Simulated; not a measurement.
The same path of AlFH2O (5 atoms, charge 0, multiplicity 1) was run twice with different band settings. Lost on the way: Al1–O2, Al1–H4. Made: O2–H4.

These are results of RKS B3LYP-D4/def2-SVP, not measurements.

Relaxed end points:

```xyz
5
Properties=species:S:1:pos:R:3
Al 0.490 -0.005 0.062
O 0.708 -0.177 1.731
H 0.029 -0.245 2.408
H 1.734 0.114 -0.873
F -1.048 0.032 -0.576
```

```xyz
5
Properties=species:S:1:pos:R:3
Al -0.153 0.504 -0.867
O 1.061 0.097 0.927
H 0.395 -0.399 1.437
H 1.924 -0.329 1.042
F -1.313 -0.154 0.214
```

Common settings: movable images 7; climbing image yes; spring 5.0 eV/Å²; optimiser quadratic models (default); force threshold 0.05 eV/Å; iteration limit 60; end points relaxed.

| run | start path |
| --- | --- |
| 1 | through a guess of the saddle point |
| 2 | straight line |

(1) What does each run give, and how far can it be trusted?

Results:

(1) Run 1: converged after 14 iterations, highest image 2.945 eV above the first end. Neighbouring images differ by up to 1.3 eV, so the band resolves the path poorly. A vibrational analysis at the climbing image gives one clearly imaginary mode, 1424i cm⁻¹: a first-order saddle point.
Run 2: converged after 18 iterations, highest image 2.944 eV above the first end. Neighbouring images differ by up to 1.3 eV, so the band resolves the path poorly. Another band between the same ends (7 images) ends at a top of the same energy, where a vibrational analysis finds 1 clearly imaginary mode.
The orbitals stay closed-shell, which can raise the energy where a bond breaks towards radicals; this wasn't checked here.

Wall times: B3LYP-D4/def2-SVP relaxation (2 runs, 5 atoms), 18 to 32 s each; B3LYP-D4/def2-SVP vibrational analysis, 42 s; B3LYP-D4/def2-SVP path search (2 runs, 5 atoms), 3.1 to 3.9 min each. They ran on one thread of Arm Neoverse N1. Launch command: `dft run input.yaml --threads 1 --pin off --max-ram 2048MiB --backend cpu --events-out ev --progress --plain --runs-dir out`. This isn't a like-for-like benchmark. The hosts were shared, so the times are rough. The program was a development build.
